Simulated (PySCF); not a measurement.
## Identify the compound

An unknown has the formula C$_{4}$H$_{6}$N$_{2}$. Its calculated NMR data are:

1H NMR (500 MHz, computed): δ 7.30 (d, J = 1.6 Hz, 1H), 7.15 (d, J = 1.4 Hz, 1H), 6.86 (t, J = 1.5 Hz, 1H), 3.77 (s, 3H).

13C{1H} NMR (computed): δ 140.3 (CH), 137.2 (CH), 122.6 (CH), 33.6 (CH3).

Theoretical values (PySCF 2.14.0 with density-fitted response routines): PBE0/pcSseg-1 with gauge-including orbitals, GFN2-xTB geometry, couplings computed with B3LYP/pcJ-1 (spin–dipole term only in couplings to heteroatoms). A single conformation, equivalent nuclei averaged, non-relativistic Hamiltonian, gas phase.

Shifts are taken against calculated references (same method and geometry level): 1H (σref 31.72) and 13C (σref 186.93) against TMS.

Problem. Which of these isomers gave the spectra?
A. Cn1cccn1
B. Cn1ccnc1
C. Cc1ncc[nH]1
D. Cc1cc[nH]n1

Solution. B. 

- Rings plus π bonds: 3 (1 ring in the answer).
- 4 carbon signals for 4 carbons: no two carbons are equivalent.
- Carbon types of the structure: 3 × CH, 1 × CH3, which accounts for all hydrogens.
- δC 140.3: aromatic CH between two ring heteroatoms.
- δC 137.2, 122.6: aromatic CH next to a ring nitrogen.
- δC 33.6: methyl carbon bonded to N; the inductive effect lowers its shielding.
- δH 7.30, 6.86: hydrogen on an aromatic CH next to a ring nitrogen; aromatic region.
- δH 7.15: hydrogen on an aromatic CH between two ring heteroatoms; the ring current deshields protons in the ring plane.

The others: Cn1cccn1 has carbons computed at 141.0, 131.7, 112.8, 39.5; Cc1cc[nH]n1 would give 3 signals for carbon-bound and other non-exchanging H, not 4; Cc1ncc[nH]1 would give 3 signals for carbon-bound and other non-exchanging H, not 4.

Splittings below 1 Hz are ignored in the labels, and close J values are merged. Unscaled 3J(H,H) at this level run about 10 % above measured values. Shifts are as computed. Against solution values, carbons near 30 ppm lie about +3 ppm off and those near 130 ppm about +5 ppm. Of 1211 compounds with measured shifts, 218 miss one by over three times the rms of a fit or turn the order of signals round; such compounds aren't used in these exercises.

Wall times with 12 atoms in the input: PBE0/pcSseg-1 NMR shielding (4 runs), 11 to 15 s each; B3LYP/pcJ-1 indirect spin-spin coupling, 42 s. They ran on one thread of Arm Neoverse V1 (where recorded). The times give a sense of scale, and aren't a controlled comparison. Some hosts were shared, so the times are rough.
